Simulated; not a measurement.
Input (PBE0/def2-SVP):

Input:
```yaml
crystal:
  periodic: [false, false, false]
  atoms:
    - {symbol: H, position_ang: [-0.00000000, -0.00000000, -1.53619030]}
    - {symbol: C, position_ang: [-0.00000000, -0.00000000, -0.47198407]}
    - {symbol: C, position_ang: [0.00000000, 0.00000000, 0.72801579]}
basis:
  gaussian:
    orbitals: def2-SVP
hamiltonian:
  xc: {name: PBE0}
magnetization: {spin_polarized: true, initial_magnetization: 1}
```

End of the output:

```
integrals: 0.00 GiB planned
343 factors; integrals over basis functions are off by at most 1.3e-3 eV
mean field: 0.08 GiB planned
mean field evaluation 1: about -2077.5950 eV, gradient 2.3e1 eV
mean field evaluation 2: about -2075.8854 eV, gradient 2.9e1 eV
mean field evaluation 4: about -2080.2948 eV, gradient 7.0e-1 eV
mean field evaluation 8: about -2080.3107 eV, gradient 2.3e-2 eV
mean field evaluation 16: about -2079.4698 eV, gradient 8.7e0 eV
mean field -2080.31067378 eV, -76.4500071763 hartree, gradient 3.0e-5 eV, S^2 0.788610; 1 other end points of the search recorded, 0 dependent functions left out
reference -2080.31068746 eV, -76.4500076790 hartree; 7, 6 occupied and 26, 27 virtual orbitals, 343 factors
Total energy: -2080.31068746 eV, -76.4500076790 hartree
```

It need not be the lowest isomer of its formula.
